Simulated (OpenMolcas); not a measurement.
**NO2 (nitrogen dioxide): levels of theory compared**

Aim: a comparison of 4 runs (UHF/def2-SVP, UPBE/3-21G, UPBE/def2-SVP, UB3LYP/6-31G*) of NO2 (nitrogen dioxide). 

The calculation is run with OpenMolcas 26.06.

2 further runs of the same task are left out: 2 set aside as unsound or not needed.

### 1 The structure to begin with

NO2 has 3 atoms, charge 0, and is taken as a doublet. As SMILES, `[O]N=O`. The coordinates come from a GFN2-xTB relaxation.

Bond lengths: O1–N2 1.181 Å, N2–O3 1.181 Å. Angles: O1–N2–O3 137.9°.

### 2 Energy and forces at UHF/def2-SVP (run 1)

Contents of test.inp:

```
&GATEWAY
 BasLib=$CurrDir
 Coord
 3
 angstrom
 O        0.201690      -1.092400      -0.004860
 N       -0.247880      -0.008390      -0.136210
 O        0.046180       1.100790       0.141070
 Basis=def2-SVP
 Group=NoSym

&SEWARD

&SCF
 UHF
 Spin=2
 Thresholds=1e-10 1e-07 1e-07 1e-05
 PrOrbitals=1

&ALASKA
```

The basis set def2-SVP is read from a file made from the Basis Set Exchange's data (not shown).

On the command line:

```console
$ export MOLCAS_MEM=1860
$ pymolcas test.inp > test.log
```

The log of the run:

```text
--- Start Module: gateway ---
[...]
--- Stop Module: gateway /rc=_RC_ALL_IS_WELL_ ---
[...]
      Basis functions           42
[...]
--- Start Module: scf ---
[...]
       Convergence after  71 Iterations
[...]
::    Total SCF energy                               -203.8658227972
[...]
      Total spin, S                                     0.5082988588
[...]
      Total electronic charge=   23.000000
      Total            charge=   -0.000000
[...]
      Dipole Moment (debye):
      Origin of the operator (angstrom)=    0.0107    0.0004    0.0059
                   X= -5.8731E-01               Y= -1.7780E-02               Z= -3.2251E-01           Total=  6.7027E-01
      Quadrupole Moment (debye*angstrom):
[...]
--- Stop Module: scf /rc=_RC_ALL_IS_WELL_ ---
[...]
--- Start Module: alaska ---
[...]
 *              Molecular gradients               *
 **************************************************
  Irreducible representation: a
 ------------------------------------------------------------------------------------------
                              X                       Y                       Z
 ------------------------------------------------------------------------------------------
  O1                1.78267621884567E-02   -5.69416083151495E-02    3.73941071939554E-03
  N2               -2.74234675582345E-02   -5.95375163948975E-04   -1.50343605436527E-02
  O3                9.59670536977741E-03    5.75369834790678E-02    1.12949498242636E-02
 ------------------------------------------------------------------------------------------
--- Stop Module: alaska /rc=_RC_ALL_IS_WELL_ ---
[...]
```

Run time: 4.8 s. Hardware: 1 thread of Arm Neoverse V1, shared host; peak memory 0.37 GiB.

### 3 Energy and forces at UPBE/3-21G (run 2)

Contents of calc.inp:

```
&GATEWAY
BasLib=$CurrDir
Coord
3
angstrom
O        0.201690      -1.092400      -0.004860
N       -0.247880      -0.008390      -0.136210
O        0.046180       1.100790       0.141070
Basis=3-21G
Group=NoSym
&SEWARD
GridInput
Grid=UltraFine
End of Grid
&SCF
UHF
Spin=2
KSDFT=PBE
Thresholds=1e-10 1e-07 1e-07 1e-05
PrOrbitals=1 2
&ALASKA
```

The basis set 3-21G is read from a file made from the Basis Set Exchange's data (not shown).

On the command line:

```console
$ export MOLCAS_MEM=1860
$ pymolcas calc.inp > calc.log
```

The log of the run:

```text
--- Start Module: gateway ---
[...]
--- Stop Module: gateway /rc=_RC_ALL_IS_WELL_ ---
[...]
      Basis functions           27
[...]
--- Start Module: scf ---
[...]
       Convergence after  15 Iterations
[...]
::    Total KS-DFT energy                            -203.7066776333
[...]
      Total spin, S                                     0.5004255064
[...]
      Total electronic charge=   23.000000
      Total            charge=   -0.000000
[...]
      Dipole Moment (debye):
      Origin of the operator (angstrom)=    0.0107    0.0004    0.0059
                   X= -5.1003E-02               Y= -5.9876E-04               Z= -2.7908E-02           Total=  5.8143E-02
      Quadrupole Moment (debye*angstrom):
[...]
--- Stop Module: scf /rc=_RC_ALL_IS_WELL_ ---
[...]
--- Start Module: alaska ---
[...]
 *              Molecular gradients               *
 **************************************************
  Irreducible representation: a
 ------------------------------------------------------------------------------------------
                              X                       Y                       Z
 ------------------------------------------------------------------------------------------
  O1               -4.73052300411059E-02    1.05879926171573E-01   -1.46823430050886E-02
  N2                7.95326966404142E-02    3.16974391863054E-03    4.37540690451854E-02
  O3               -3.22274665993025E-02   -1.09049670090203E-01   -2.90717260401001E-02
 ------------------------------------------------------------------------------------------
--- Stop Module: alaska /rc=_RC_ALL_IS_WELL_ ---
[...]
```

It took 6.3 s on 1 thread of Arm Neoverse V1, shared host; peak memory 0.37 GiB.

Run 3 isn't shown in full; the table further down has it.

### 4 Energy and gradient at UB3LYP/6-31G(d) (Cartesian functions) (run 4)

Contents of calc.input:

```
&GATEWAY
 BasLib=$CurrDir
 Coord
 3
 angstrom
 O        0.201690      -1.092400      -0.004860
 N       -0.247880      -0.008390      -0.136210
 O        0.046180       1.100790       0.141070
 Basis=6-31Gs
 Group=NoSym

&SEWARD
 GridInput
 Grid=UltraFine
 End of Grid

&SCF
 UHF
 Spin=2
 KSDFT=B3LYP
 Thresholds=1e-10 1e-07 1e-07 1e-05
 PrOrbitals=1 1

&ALASKA
```

The basis set 6-31G* is read from a file made from the Basis Set Exchange's data (not shown).

On the command line:

```console
$ export MOLCAS_MEM=1860
$ pymolcas calc.input > calc.log
```

The log of the run:

```text
--- Start Module: gateway ---
[...]
--- Stop Module: gateway /rc=_RC_ALL_IS_WELL_ ---
[...]
      Basis functions           45
[...]
--- Start Module: scf ---
[...]
       Convergence after  16 Iterations
[...]
::    Total KS-DFT energy                            -205.0699402170
[...]
      Total spin, S                                     0.5014646343
[...]
      Total electronic charge=   23.000000
      Total            charge=   -0.000000
[...]
      Dipole Moment (debye):
      Origin of the operator (angstrom)=    0.0107    0.0004    0.0059
                   X= -2.3307E-01               Y= -6.3483E-03               Z= -1.2791E-01           Total=  2.6594E-01
      Quadrupole Moment (debye*angstrom):
[...]
--- Stop Module: scf /rc=_RC_ALL_IS_WELL_ ---
[...]
--- Start Module: alaska ---
[...]
 *              Molecular gradients               *
 **************************************************
  Irreducible representation: a
 ------------------------------------------------------------------------------------------
                              X                       Y                       Z
 ------------------------------------------------------------------------------------------
  O1               -2.15653445250048E-02    3.03827407030930E-02   -8.57575021692347E-03
  N2                3.88561991892278E-02    1.79030436760752E-03    2.14017647212348E-02
  O3               -1.72908546642301E-02   -3.21730450706568E-02   -1.28260145043120E-02
 ------------------------------------------------------------------------------------------
--- Stop Module: alaska /rc=_RC_ALL_IS_WELL_ ---
[...]
```

It took 11 s on 1 thread of Arm Neoverse V1, shared host; peak memory 0.38 GiB.

### 5 Overview of the runs

```csv
run,level,integration grid,Cartesian functions,energy (Eh),dipole moment (D),HOMO energy (eV),LUMO energy (eV),wall time
1,UHF/def2-SVP,–,no,-203.865823,0.67,-13.36,1.52,4.8 s
2,UPBE/3-21G,UltraFine,no,-203.706678,0.06,-5.07,-3.62,6.3 s
3,UPBE/def2-SVP,UltraFine,no,-204.735021,0.17,-5.65,-4.17,11 s
4,UB3LYP/6-31G* (Cartesian functions),UltraFine,yes,-205.069940,0.27,-7.33,-3.34,11 s
```

### 6 Results

```
                                 quantity          value
                      run 4: total energy  -205.06994 Eh
                     run 4: dipole moment         0.27 D
run 4: HOMO energy (highest over α and β)       -7.33 eV
 run 4: LUMO energy (lowest over α and β)       -3.34 eV
                              run 4: ⟨S²⟩          0.753
          run 4: largest force on an atom     2.283 eV/Å
```

What this shows: The dipole moment (its size) runs from 0.06 D (UPBE/3-21G) to 0.67 D (UHF/def2-SVP). The two ends differ in method and basis. Totals of different functionals can't be ranked against each other. All runs together took 33 s, the longest 11 s.
